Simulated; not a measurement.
Reaction: C3H4 (SMILES C1=CC1) → C3H4 (prop-1-yne, SMILES C#CC)
Each species at its own B3LYP-D3(BJ)/def2-TZVP minimum.

Wanted: isomerisation energy (enthalpy at 298 K, B3LYP-D3(BJ) rigid-rotor harmonic-oscillator terms), in kcal/mol. Radicals and triplets start from unrestricted determinants; spin-orbit coupling is neglected. CBS(X,Y): correlation extrapolated as X^-3, Hartree-Fock from the larger set (Q,5: extrapolated as (X+1)exp(-9√X)). A bracket is a step between two methods taken in the basis named. The functionals are non-relativistic, so their misses hold any scalar relativity. Double hybrids freeze cores in their MP2 part. 'core' is core correlation in cc-pwCVTZ, 'X2C' scalar relativity in cc-pVTZ-DK, both at CCSD(T).

From measured enthalpies of formation at 298 K: -23.4 kcal/mol (Active Thermochemical Tables 1.112 (ions: stationary electron), as tabulated in the package chemicals). The calculations leave out spin-orbit terms.

How far off this value is PBE/def2-TZVPD, in which direction, and which of these levels come nearer: r2SCAN/def2-TZVPD, PBE0/def2-TZVPD, B2PLYP/def2-TZVPD, CCSD(T)/CBS(cc-pVQZ,cc-pV5Z) + core + X2C?

PBE gives -19.0 kcal/mol, 4.4 kcal/mol above it. Errors of the others: r2SCAN/def2-TZVPD 2.7; PBE0/def2-TZVPD 4.6; B2PLYP/def2-TZVPD -1.1; CCSD(T)/CBS(cc-pVQZ,cc-pV5Z) + core + X2C 0.2; CCSD(T)/CBS(cc-pVQZ,cc-pV5Z) + [CCSDT(Q) - CCSD(T)]/cc-pVDZ + core + X2C 0.1 kcal/mol. Nearer than PBE: r2SCAN/def2-TZVPD, B2PLYP/def2-TZVPD, CCSD(T)/CBS(cc-pVQZ,cc-pV5Z) + core + X2C, CCSD(T)/CBS(cc-pVQZ,cc-pV5Z) + [CCSDT(Q) - CCSD(T)]/cc-pVDZ + core + X2C.
